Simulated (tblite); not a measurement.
CHCl3, charge -1, doublet, at the geometry of the source list (a state made from the parent by changing its charge; the spin is typed, not shown lowest); tblite with GFN1-xTB.

Here is a job for tblite.
```
$ tblite run mol.xyz --method gfn1 --charge -1 --spin 1 --etemp 2000 --json tblite.json --no-restart

# file mol.xyz
5

Cl    -0.80000000     1.48110000    -0.43510000
C      0.00290000     0.00110000     0.11580000
Cl    -0.90250000    -1.42970000    -0.40560000
Cl     1.66890000    -0.06370000    -0.48340000
H      0.03060000     0.01120000     1.20840000
```

**Question.** Predict the main parts of the log of this tblite run.

**Answer.** 
```
xTB calculator
 | screened Coulomb repulsion
 | Coulomb electrostatics
 |  * isotropic Klopman-Ohno-Mataga-Nishimoto electrostatics
 |  * onsite third-order electrostatics
 | DFT-D3(BJ) dispersion correction

halogen bonding energy    0.0000000000000E+00 Eh
repulsion energy          3.4378450457299E-02 Eh
dispersion energy        -2.0395046011608E-03 Eh
number of electrons       2.7000000000000E+01 e
integral cutoff           1.9731147476801E+01 bohr

------------------------------------------------------------
  cycle        total energy    energy error   density error
------------------------------------------------------------
      1     -15.39878323867  -1.5431122E+01   3.8082078E-01
      2     -15.53584853787  -1.3706530E-01   1.8505950E-01
      3     -15.53663035968  -7.8182180E-04   1.0534136E-01
      4     -15.53670855402  -7.8194346E-05   7.6444709E-03
      5     -15.53674098910  -3.2435078E-05   6.8847702E-04
      6     -15.53674127643  -2.8732949E-07   1.2359424E-04
      7     -15.53674126718   9.2549737E-09   1.3734268E-04
      8     -15.53674128435  -1.7169093E-08   7.6531104E-06
------------------------------------------------------------

electronic energy        -1.5569080230201E+01 Eh
total energy             -1.5536741284345E+01 Eh

Post processing:
 | Mayer-Wiberg bond orders

[Info] JSON dump of results written to 'tblite.json'
```
